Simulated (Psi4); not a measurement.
**r2SCAN/cc-pVTZ (Cholesky decomposition, cholesky tolerance 0.001, sweep point 6) run of AlH (SMILES [AlH])**

What is the vertical ionisation energy of AlH at r2SCAN/cc-pVTZ (Cholesky decomposition, cholesky tolerance 0.001, sweep point 6)? 

Program for the calculation: Psi4 1.11.

## (1) The structure to begin with

The species is AlH (2 atoms), meant as a singlet with charge 0. SMILES: `[AlH]`. The shape comes from GFN2-xTB, which is rough for such elements, and wasn't checked as a minimum.

Bond lengths: Al1–H2 1.613 Å.

## (2) The energy at r2SCAN/cc-pVTZ (Cholesky decomposition, cholesky tolerance 0.001, sweep point 6)

The input, job.inp:

```
memory 1600 mb

molecule m {
  Al     0.00000000     0.00000000     0.00000000
  H      0.00000000     0.00000000     3.04901641
  units bohr
  symmetry c1
}

set basis cc-pVTZ
set puream true
set scf_type cd
set dft_radial_points 99
set dft_spherical_points 590
set cholesky_tolerance 0.001

E, wfn = energy("r2scan", return_wfn=True)
```

Command:

```bash
psi4 -n 1 job.inp job.out
```

job.out:

```text
[...]
  Running in c1 symmetry.
[...]
  Nuclear repulsion =    4.263670066636342
[...]
  Multiplicity = 1
[...]
  Nalpha       = 7
  Nbeta        = 7
[...]
    Number of basis functions: 48
[...]
   @RKS iter   1:  -242.91880716480529   -3.04887e-01   4.42105e-03 ADIIS/DIIS
[...]
   @RKS iter   6:  -242.94399871867756   -6.97264e-08   5.00136e-07 DIIS
[...]
    Orbital Energies [Eh]
    ---------------------
    Doubly Occupied:
       1A    -55.783017     2A     -4.075934     3A     -2.616369
       4A     -2.616369     5A     -2.606956     6A     -0.342815
       7A     -0.185400
[...]
  @RKS Final Energy:  -242.94399871867756
   => Energetics <=
    Nuclear Repulsion Energy =              4.2636700666363421
    One-Electron Energy =                -345.8879342966055219
    Two-Electron Energy =                 117.5996625372647628
    DFT Exchange-Correlation Energy =     -18.9193970259731259
    Empirical Dispersion Energy =           0.0000000000000000
    VV10 Nonlocal Energy =                  0.0000000000000000
    Total Energy =                       -242.9439987186775625
[...]
 Multipole Moments:
 ------------------------------------------------------------------------------------
     Multipole            Electronic (a.u.)      Nuclear  (a.u.)        Total (a.u.)
 ------------------------------------------------------------------------------------
 L = 1.  Multiply by 2.5417464519 to convert [e a0] to [Debye]
 Dipole X            :         -0.0000000            0.0000000           -0.0000000
 Dipole Y            :          0.0000000            0.0000000            0.0000000
 Dipole Z            :         -1.4376594            1.5119950            0.0743356
 Magnitude           :                                                    0.0743356
[...]
```

Wall time 6.3 s (1 thread of Intel Xeon Platinum 8488C (Sapphire Rapids), shared host); peak memory 0.85 GiB.

## (3) The doublet cation

The input, job.inp:

```
memory 1600 mb

molecule geom {
  1 2
  Al     0.00000000     0.00000000     0.00000000
  H      0.00000000     0.00000000     3.04901641
  units bohr
  symmetry c1
}

set {
  basis                cc-pVTZ
  reference            uks
  puream               true
  scf_type             cd
  dft_radial_points    99
  dft_spherical_points 590
  cholesky_tolerance   0.001
  maxiter              150
}

result, w = energy('r2scan', return_wfn=True)
```

Command:

```bash
psi4 job.inp job.out -n 1
```

job.out:

```text
[...]
  Running in c1 symmetry.
[...]
  Nuclear repulsion =    4.263670066636342
[...]
  Multiplicity = 2
[...]
  Nalpha       = 7
  Nbeta        = 6
[...]
    Number of basis functions: 48
[...]
   @UKS iter   1:  -242.62564079340544   -1.17210e-02   3.55452e-03 ADIIS/DIIS
[...]
   @UKS iter   8:  -242.65028968119179   -7.31671e-09   8.45542e-08 DIIS
[...]
   @S^2 Observed:                7.626317840E-01
[...]
    Orbital Energies [Eh]
    ---------------------
    Alpha Occupied:
       1A    -56.114830     2A     -4.402720     3A     -2.942729
       4A     -2.942729     5A     -2.936512     6A     -0.634327
       7A     -0.491073
    Alpha Virtual:
       8A     -0.338524     9A     -0.338524    10A     -0.190142
      11A     -0.085800    12A     -0.085800    13A     -0.063264
      14A     -0.056771    15A     -0.056769    16A     -0.013135
      17A      0.025809    18A      0.025809    19A      0.107009
      20A      0.199217    21A      0.389958    22A      0.389958
      23A      0.449877    24A      0.449877    25A      0.470302
[...]
  @UKS Final Energy:  -242.65028968119179
   => Energetics <=
    Nuclear Repulsion Energy =              4.2636700666363421
    One-Electron Energy =                -341.5184051472340343
    Two-Electron Energy =                 113.2996651716657652
    DFT Exchange-Correlation Energy =     -18.6952197722598754
    Empirical Dispersion Energy =           0.0000000000000000
    VV10 Nonlocal Energy =                  0.0000000000000000
    Total Energy =                       -242.6502896811917935
[...]
 Multipole Moments:
 ------------------------------------------------------------------------------------
     Multipole            Electronic (a.u.)      Nuclear  (a.u.)        Total (a.u.)
 ------------------------------------------------------------------------------------
 L = 1.  Multiply by 2.5417464519 to convert [e a0] to [Debye]
 Dipole X            :          0.0000000            0.0000000            0.0000000
 Dipole Y            :         -0.0000000            0.0000000           -0.0000000
 Dipole Z            :         -1.6730484            1.5119950           -0.1610534
 Magnitude           :                                                    0.1610534
[...]
```

Wall time 11 s (1 thread of Intel Xeon Platinum 8488C (Sapphire Rapids), shared host); peak memory 0.85 GiB.

## (4) Results

At r2SCAN/cc-pVTZ (Cholesky decomposition, cholesky tolerance 0.001, sweep point 6):

```
                                          quantity          value
                         singlet AlH: total energy  -242.94400 Eh
                        singlet AlH: dipole moment         0.19 D
                          singlet AlH: HOMO energy       -5.04 eV
                          singlet AlH: LUMO energy       -2.35 eV
                        singlet AlH: HOMO–LUMO gap        2.69 eV
                      doublet cation: total energy  -242.65029 Eh
doublet cation: HOMO energy (highest over α and β)      -13.36 eV
 doublet cation: LUMO energy (lowest over α and β)      -10.72 eV
                              doublet cation: ⟨S²⟩          0.763
vertical ionisation energy (to the doublet cation)       7.992 eV
```

**Reading.** The vertical ionisation energy comes to 7.99 eV (184 kcal/mol). −ε(HOMO) before ionisation, 5.04 eV, is 2.95 eV below this ionisation energy.
